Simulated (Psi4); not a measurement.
# CH5AlO (AlH2(OMe)): B3LYP/6-31G(d) (Cartesian functions)

What is the vertical singlet–triplet gap of CH5AlO (AlH2(OMe)) at B3LYP/6-31G* (Cartesian functions)? 

The calculation is run with Psi4 1.11.

## Step 1: The structure to begin with

CH5AlO has 8 atoms, charge 0, and is taken as a singlet. SMILES: `[H][Al]([H])[O]C`. Geometry: a GFN2-xTB relaxation, a rough one for these elements and not checked as a minimum.

Bond lengths: Al1–O4 1.642 Å, O4–C5 1.403 Å, Al1–H2 1.533 Å, Al1–H3 1.533 Å, C5–H6 1.092 Å, C5–H7 1.093 Å, C5–H8 1.092 Å. Angles: Al1–O4–C5 179.8°, H2–Al1–O4 119.6°, H3–Al1–O4 119.6°, O4–C5–H6 109.9°, O4–C5–H7 110.0°, O4–C5–H8 109.9°, H2–Al1–H3 120.8°, H6–C5–H7 109.0°, H6–C5–H8 109.0°, H7–C5–H8 109.0°.

## Step 2: Energy and gradient at B3LYP/6-31G(d) (Cartesian functions)

input.in

```
memory 1600 MB

molecule {
  0 1
  Al
  H 1 1.532937
  H 1 1.532628 2 120.83412
  O 1 1.641864 3 119.58735 2 179.9592
  C 4 1.402534 3 150.90434 1 -179.68754
  H 5 1.091546 4 109.89612 3 31.94954
  H 5 1.092587 6 109.01701 4 120.57702
  H 5 1.091679 6 109.03503 7 118.94751
  symmetry c1
  no_reorient
  no_com
}

set globals {
  puream false
  e_convergence 1e-09
  d_convergence 1e-08
  scf_type pk
  dft_radial_points 99
  dft_spherical_points 590
}

e_tot, wfn = gradient("b3lyp/6-31G*", return_wfn=True)
oeprop(wfn, "WIBERG_LOWDIN_INDICES", "QUADRUPOLE", "LOWDIN_CHARGES", title="B3LYP")
print_variables()
```

Started as:

```
$ psi4 -n 1 input.in input.out
```

input.out:

```text
[...]
  Running in c1 symmetry.
[...]
  Nuclear repulsion =  101.329574802961957
[...]
  Multiplicity = 1
[...]
  Nalpha       = 16
  Nbeta        = 16
[...]
    Number of basis functions: 59
[...]
   @RKS iter   1:  -358.55438584741108   -4.51704e-01   1.23298e-02 DIIS/ADIIS
[...]
   @RKS iter  10:  -358.78645746297838   -5.17275e-12   8.36324e-09 DIIS
[...]
    Orbital Energies [Eh]
    ---------------------
    Doubly Occupied:
       1A    -56.033642     2A    -19.130662     3A    -10.234415
       4A     -4.125537     5A     -2.682521     6A     -2.677408
       7A     -2.674667     8A     -0.984875     9A     -0.682013
      10A     -0.486853    11A     -0.446961    12A     -0.445981
      13A     -0.370211    14A     -0.314148    15A     -0.290993
      16A     -0.265064
[...]
  @RKS Final Energy:  -358.78645746297838
   => Energetics <=
    Nuclear Repulsion Energy =            101.3295748029619574
    One-Electron Energy =                -696.5366979538871419
    Two-Electron Energy =                 264.3697249883595077
    DFT Exchange-Correlation Energy =     -27.9490593004126566
    Empirical Dispersion Energy =           0.0000000000000000
    VV10 Nonlocal Energy =                  0.0000000000000000
    Total Energy =                       -358.7864574629783760
[...]
  -Total Gradient:
     Atom            X                  Y                   Z
    ------   -----------------  -----------------  -----------------
       1       -0.000043735126    -0.006000396083    -0.003509368613
       2       -0.000032842770     0.000939066405    -0.016353706926
       3       -0.000033250458    -0.013652938204     0.009234376717
       4        0.001008681510     0.023645692435     0.013574042795
       5       -0.000809171825    -0.012541507497    -0.007367108272
       6       -0.001326945731     0.001433543726     0.004044534302
       7        0.002305912742     0.001892859677     0.001181197878
       8       -0.001068658636     0.004287961889    -0.000801630271
[...]
 Multipole Moments:
 ------------------------------------------------------------------------------------
     Multipole            Electronic (a.u.)      Nuclear  (a.u.)        Total (a.u.)
 ------------------------------------------------------------------------------------
 L = 1.  Multiply by 2.5417464519 to convert [e a0] to [Debye]
 Dipole X            :         -0.0104561            0.0064438           -0.0040123
 Dipole Y            :          2.7614720           -3.2217423           -0.4602703
 Dipole Z            :          1.5678496           -1.8307218           -0.2628722
 Magnitude           :                                                    0.5300629
 L = 2.  Multiply by 1.3450342976 to convert [e a0^2] to [Debye ang]
 Quadrupole XX       :        -22.8138632            5.6494933          -17.1643699
 Quadrupole XY       :          0.1102997           -0.0897635            0.0205362
[...]
```

Wall time 13 s (1 thread of AMD EPYC 7R43 (Zen 3), shared host); peak memory 0.91 GiB.

## Step 3: The triplet

run.py

```python
import numpy as np
from ase.calculators.psi4 import Psi4
from ase import Atoms

a = Atoms(['Al', 'H', 'H', 'O', 'C', 'H', 'H', 'H'], positions=[
    [0.678800, 1.296460, 0.820380],
    [2.156100, 1.245680, 1.226460],
    [-0.185950, 2.517190, 1.153510],
    [0.014370, 0.026590, 0.019330],
    [-0.553050, -1.056190, -0.668220],
    [-1.326660, -0.698820, -1.350340],
    [-1.000100, -1.755910, 0.041910],
    [0.216490, -1.575000, -1.243030],
])
calc = Psi4(atoms=a, method='b3lyp', basis='6-31G*', memory='1600MB', num_threads=1, charge=0, multiplicity=3, label='calc', reference='uks')
calc.psi4.set_options({'puream': False, 'e_convergence': 1e-09, 'd_convergence': 1e-08, 'scf_type': 'pk', 'dft_radial_points': 99, 'dft_spherical_points': 590, 'maxiter': 200})
a.calc = calc

forces = a.get_forces()
print(f'energy: {a.get_potential_energy():.6f} eV')
print('forces / eV A^-1')
print(np.round(forces, 5))
```

Started as:

```
$ python run.py
```

calc.dat, cut to the lines that bear on the results:

```text
[...]
  Running in c1 symmetry.
[...]
  Nuclear repulsion =  101.329557417419707
[...]
  Multiplicity = 3
[...]
  Nalpha       = 17
  Nbeta        = 15
[...]
    Number of basis functions: 59
[...]
   @UKS iter   1:  -358.35736141324372   -2.54681e-01   1.22160e-02 DIIS/ADIIS
[...]
   @UKS iter  14:  -358.60062055096330   -3.12639e-12   9.26271e-09 DIIS
[...]
   @S^2 Observed:                2.006674433E+00
[...]
  @UKS Final Energy:  -358.60062055096330
   => Energetics <=
    Nuclear Repulsion Energy =            101.3295574174197071
    One-Electron Energy =                -695.4474577913257463
    Two-Electron Energy =                 263.3640532693901832
    DFT Exchange-Correlation Energy =     -27.8467734464474148
    Empirical Dispersion Energy =           0.0000000000000000
    VV10 Nonlocal Energy =                  0.0000000000000000
    Total Energy =                       -358.6006205509632991
[...]
 Multipole Moments:
 ------------------------------------------------------------------------------------
     Multipole            Electronic (a.u.)      Nuclear  (a.u.)        Total (a.u.)
 ------------------------------------------------------------------------------------
 L = 1.  Multiply by 2.5417464519 to convert [e a0] to [Debye]
 Dipole X            :          0.9861276           -1.4989629           -0.5128354
 Dipole Y            :          1.8695439           -2.8614675           -0.9919237
 Dipole Z            :          1.1461581           -1.8155793           -0.6694212
 Magnitude           :                                                    1.3019360
[...]
  -Total Gradient:
     Atom            X                  Y                   Z
    ------   -----------------  -----------------  -----------------
       1       -0.016283356423    -0.031003329589    -0.019596254379
       2       -0.022164013475     0.002700024155    -0.005215387436
       3        0.014612111248    -0.017311855034    -0.004092879267
       4        0.029867444185     0.058126926193     0.040492933587
       5       -0.003712845458    -0.010327209746    -0.018932933112
       6        0.000882880346    -0.003630093030     0.004832054828
       7        0.001008604001     0.002182188129    -0.001686649979
       8       -0.004208470220    -0.000731982179     0.004202000567
[...]
```

The script printed:

```text
energy: -9758.019914 eV
forces / eV A^-1
[[ 0.83732  1.59426  1.00768]
 [ 1.13972 -0.13884  0.26819]
 [-0.75138  0.89021  0.21046]
 [-1.53585 -2.98901 -2.08223]
 [ 0.19092  0.53105  0.97357]
 [-0.0454   0.18667 -0.24847]
 [-0.05186 -0.11221  0.08673]
 [ 0.21641  0.03764 -0.21608]]
```

Wall time 24 s (1 thread of AMD EPYC 7R43 (Zen 3), shared host); peak memory 0.92 GiB.

## Step 4: What came out

At B3LYP/6-31G* (Cartesian functions):

| quantity | value |
| --- | --- |
| singlet: total energy | -358.78646 Eh |
| singlet: dipole moment | 1.35 D |
| singlet: HOMO energy | -7.21 eV |
| singlet: LUMO energy | -0.82 eV |
| singlet: HOMO–LUMO gap | 6.39 eV |
| singlet: largest force on an atom | 1.403 eV/Å |
| triplet: total energy | -358.60062 Eh |
| triplet: dipole moment | 3.31 D |
| triplet: HOMO energy (highest over α and β) | -2.57 eV |
| triplet: ⟨S²⟩ | 2.007 |
| triplet: largest force on an atom | 3.953 eV/Å |
| vertical energy of the triplet above the singlet | 5.057 eV |

In words: At this shape the triplet lies 5.06 eV (117 kcal/mol) above the singlet. The largest force (singlet) is 1.40 eV/Å: the shape isn't a stationary point for this species at this level.
